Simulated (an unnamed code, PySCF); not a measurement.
Breaking the Li1–H2 bond in LiH (multiplicity 1 held). Energies count from the point at 1.591 Å.


Restricted levels (R-, RO-) in cc, def2 and unpolarised 6-31G sets keep to the state of the molecule at rest. Unrestricted levels (U-) break spin symmetry where that is lower. Full CI gives the lowest state of the spin. With two correlated electrons CCSD equals full CI. Levels need not reach the same state.

Cores are frozen in the correlated methods. Rows in 6-31G* carry no dispersion term and start afresh at each structure (6-31G* with six Cartesian d functions). MP2/6-31G* freezes PySCF's default core, which is smaller on s-block atoms.

Programs: unnamed code (Gaussian orbitals); PySCF for 6-31G* rows.

Energies in eV.

| R (Å) | U-wB97X-V/cc-pVTZ | R-MP2/6-31G* | R-SCS-MP2/cc-pVTZ | U-SCS-MP2/cc-pVTZ | R-CCSD/cc-pVTZ | FCI/cc-pVTZ |
|---|---|---|---|---|---|---|
| 1.273 | 0.51 | 0.64 | 0.54 | 0.54 | 0.54 | 0.54 |
| 1.432 | 0.11 | 0.16 | 0.12 | 0.12 | 0.12 | 0.12 |
| 1.591 | 0.00 | 0.00 | 0.00 | 0.00 | 0.00 | 0.00 |
| 1.750 | 0.06 | 0.03 | 0.06 | 0.06 | 0.05 | 0.05 |
| 1.909 | 0.23 | 0.17 | 0.22 | 0.22 | 0.20 | 0.20 |
| 2.147 | 0.57 | 0.49 | 0.55 | 0.55 | 0.51 | 0.51 |
| 2.386 | 0.95 | 0.86 | 0.93 | 1.15 | 0.86 | 0.86 |
| 2.784 | 1.58 | 1.50 | 1.54 | 1.88 | 1.41 | 1.41 |
| 3.181 | 2.10 | 2.06 | 2.08 | 2.16 | 1.84 | 1.84 |
| 3.659 | 2.38 | 2.61 | 2.60 | 2.29 | 2.18 | 2.18 |
| 4.295 | 2.47 | 3.10 | 3.09 | 2.34 | 2.37 | 2.37 |
| 5.090 | 2.48 | 3.31 | 3.37 | 2.36 | 2.43 | 2.43 |
| 6.363 | 2.48 | 2.83 | 3.21 | 2.36 | 2.44 | 2.44 |

Doubts at one or more of the structures used: a spin-contaminated determinant (U-wB97X-V/cc-pVTZ, U-SCS-MP2/cc-pVTZ); a restricted determinant that unrestricted orbitals would lower (R-MP2/6-31G*, R-SCS-MP2/cc-pVTZ, R-CCSD/cc-pVTZ); T1 above 0.05 (R-CCSD/cc-pVTZ); other coupled-cluster roots lie near (R-CCSD/cc-pVTZ).

The unnamed code is a first-principles code.
